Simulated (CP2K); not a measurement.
**CH2AlN (AlH2(CN)) at PM3**

Aim: the energy change on altering one bond length of CH2AlN (AlH2(CN)) at PM3, from 2 runs. 

Program for the calculation: CP2K 2026.2.

4 further runs of the same task are left out: 1 that didn't finish, 3 set aside as unsound or not needed.

## (1) The system as given

CH2AlN: 5 atoms, total charge 0, spin state singlet. As SMILES, `[H][Al]([H])[C]#N`. The shape comes from GFN2-xTB, which is rough for such elements, and wasn't checked as a minimum.

Bond lengths: Al1–C4 1.977 Å, C4–N5 1.154 Å, Al1–H2 1.545 Å, Al1–H3 1.546 Å. Angles: Al1–C4–N5 179.7°, H2–Al1–C4 120.1°, H3–Al1–C4 120.4°, H2–Al1–H3 119.5°.

## (2) A single-point energy at PM3

Contents of qs.inp:

```
&GLOBAL
  PROJECT qs
  RUN_TYPE ENERGY
  PRINT_LEVEL MEDIUM
&END GLOBAL
&FORCE_EVAL
  METHOD Quickstep
  &DFT
    ! Quickstep
    &QS
      METHOD PM3
      EPS_DEFAULT 1.0E-10
      &SE
        &COULOMB
          CUTOFF [angstrom] 50
          RC_RANGE [angstrom] 0
        &END COULOMB
        &EXCHANGE
          CUTOFF [angstrom] 50
          RC_RANGE [angstrom] 0
        &END EXCHANGE
      &END SE
    &END QS
    &POISSON
      PERIODIC NONE
      POISSON_SOLVER ANALYTIC
    &END POISSON
    &SCF
      SCF_GUESS ATOMIC
      EPS_SCF 1.0E-07
      MAX_SCF 30
      &OT
        MINIMIZER DIIS
        PRECONDITIONER FULL_ALL
      &END OT
      &OUTER_SCF
        EPS_SCF 1.0E-07
        MAX_SCF 10
      &END OUTER_SCF
    &END SCF
    &PRINT
      &MOMENTS
        PERIODIC F
        REFERENCE COM
        MAX_MOMENT 1
      &END MOMENTS
      &MO_CUBES
        NLUMO 5
        NHOMO -1
        WRITE_CUBE F
      &END MO_CUBES
      &HIRSHFELD OFF
      &END HIRSHFELD
    &END PRINT
  &END DFT
  &SUBSYS
    &CELL
      ABC 11.1 12.1 8.1
      PERIODIC NONE
    &END CELL
    &COORD
      Al     0.353320     0.616070     0.007940
      H      1.897570     0.618400     0.058740
      H     -0.410240     1.959830    -0.023840
      C     -0.634730    -1.095760    -0.014750
      N     -1.205910    -2.098530    -0.028080
    &END COORD
    &TOPOLOGY
      &CENTER_COORDINATES
      &END CENTER_COORDINATES
    &END TOPOLOGY
  &END SUBSYS
&END FORCE_EVAL
```

Started as:

```bash
OMP_NUM_THREADS=1 cp2k.psmp -i qs.inp -o qs.out
```

The program printed:

```text
CP2K| version string:                                       CP2K version 2026.2
[...]
 GLOBAL| Method name                                                        CP2K
[...]
 GLOBAL| Run type                                                         ENERGY
[...]
                             - Atoms:                                          5
[...]
                             - Spherical basis functions:                     14
[...]
 Number of electrons:                                                         14
[...]
     1 OT DIIS     0.15E+00    0.0     0.33101868       -10.6086190933 -1.06E+01
[...]
    12 OT DIIS     0.15E+00    0.0     0.00000005       -13.1558911818 -6.20E-13
  *** SCF run converged in    12 steps ***
  Core-core repulsion energy [eV]:                            422.66604470950568
  Core Hamiltonian energy [eV]:                              -549.50953716795050
  Two-electron integral energy [eV]:                         -462.29302492766482
  Electronic energy [eV]:                                    -780.65604963178293
  Total energy [eV]:                                         -357.99000492227731
  Atomic reference energy [eV]:                               362.13145721018054
  Heat of formation [kcal/mol]:                                95.50416614549702
[...]
 SE_DIPOLE| Moment [Debye]         -1.71424942      -2.98898577      -0.03799553
 SE_DIPOLE| Derivative [a.u.]       0.00000000       0.00000000       0.00000000
 *** WARNING in qs_scf_post_se.F:140 :: Printing of MO cube files not ***
 *** implemented for Semi-Empirical method.                           ***
 ENERGY| Total FORCE_EVAL ( QS ) energy [hartree]            -13.155891181771830
[...]
```

Run time: 0.56 s. Hardware: 1 thread of Arm Neoverse V1, shared host.

## (3) The distorted shape

Contents of mol.inp:

```
&GLOBAL
 PROJECT_NAME mol
 RUN_TYPE ENERGY
 PRINT_LEVEL MEDIUM
&END GLOBAL

&FORCE_EVAL
 METHOD Quickstep
 &DFT
  ! Quickstep
  &QS
   METHOD PM3
   EPS_DEFAULT 1.0E-10
   &SE
    &COULOMB
     CUTOFF [angstrom] 50
     RC_RANGE [angstrom] 0
    &END COULOMB
    &EXCHANGE
     CUTOFF [angstrom] 50
     RC_RANGE [angstrom] 0
    &END EXCHANGE
   &END SE
  &END QS
  &POISSON
   PERIODIC NONE
   POISSON_SOLVER ANALYTIC
  &END POISSON
  &SCF
   SCF_GUESS ATOMIC
   EPS_SCF 1.0E-07
   MAX_SCF 30
   &OT
    MINIMIZER DIIS
    PRECONDITIONER FULL_ALL
   &END OT
   &OUTER_SCF
    EPS_SCF 1.0E-07
    MAX_SCF 10
   &END OUTER_SCF
  &END SCF
  ! extra output
  &PRINT
   &MOMENTS
    PERIODIC F
    REFERENCE COM
    MAX_MOMENT 1
   &END MOMENTS
   &MO_CUBES
    NLUMO 5
    NHOMO -1
    WRITE_CUBE F
   &END MO_CUBES
   &HIRSHFELD OFF
   &END HIRSHFELD
  &END PRINT
 &END DFT
 &SUBSYS
  ! vacuum box
  &CELL
   ABC 11.4 12.1 8.1
   PERIODIC NONE
  &END CELL
  &COORD
   Al     0.044475     0.615604    -0.002220
   H      1.897570     0.618400     0.058740
   H     -0.719085     1.959364    -0.034000
   C     -0.943575    -1.096226    -0.024910
   N     -1.514755    -2.098996    -0.038240
  &END COORD
  &TOPOLOGY
   &CENTER_COORDINATES
   &END CENTER_COORDINATES
  &END TOPOLOGY
 &END SUBSYS
&END FORCE_EVAL
```

Started as:

```bash
OMP_NUM_THREADS=1 cp2k.psmp -i mol.inp -o mol.out
```

The program printed:

```text
CP2K| version string:                                       CP2K version 2026.2
[...]
 GLOBAL| Method name                                                        CP2K
[...]
 GLOBAL| Run type                                                         ENERGY
[...]
                             - Atoms:                                          5
[...]
                             - Spherical basis functions:                     14
[...]
 Number of electrons:                                                         14
[...]
     1 OT DIIS     0.15E+00    0.0     0.32919326       -10.6311171328 -1.06E+01
[...]
    14 OT DIIS     0.15E+00    0.0     0.00000008       -13.1348887511 -2.58E-13
  *** SCF run converged in    14 steps ***
  Core-core repulsion energy [eV]:                            417.95161097912262
  Core Hamiltonian energy [eV]:                              -549.00995751632968
  Two-electron integral energy [eV]:                         -452.72030636347142
  Electronic energy [eV]:                                    -775.37011069806545
  Total energy [eV]:                                         -357.41849971894277
  Atomic reference energy [eV]:                               362.13145721018054
  Heat of formation [kcal/mol]:                               108.68339026735947
[...]
 SE_DIPOLE| Moment [Debye]         -1.75583058      -2.89604632      -0.03979496
 SE_DIPOLE| Derivative [a.u.]       0.00000000       0.00000000       0.00000000
 *** WARNING in qs_scf_post_se.F:140 :: Printing of MO cube files not ***
 *** implemented for Semi-Empirical method.                           ***
 ENERGY| Total FORCE_EVAL ( QS ) energy [hartree]            -13.134888751085203
[...]
```

Wall time 0.58 s (1 thread of Arm Neoverse V1, shared host).

## (4) Outcome

Level: PM3.

| quantity | value |
| --- | --- |
| first shape: total energy | -13.15589 Eh |
| first shape: dipole moment | 3.45 D |
| first shape: heat of formation | 95.5 kcal/mol |
| distorted shape: total energy | -13.13489 Eh |
| distorted shape: dipole moment | 3.39 D |
| distorted shape: heat of formation | 108.7 kcal/mol |
| energy change with the Al1–H2 bond stretched from 1.545 to 1.854 Å | 0.572 eV |

In words: With the Al1–H2 bond stretched from 1.545 to 1.854 Å the energy rises by 0.57 eV (13.2 kcal/mol). The first shape isn't relaxed at this level, so the change isn't measured from a minimum.
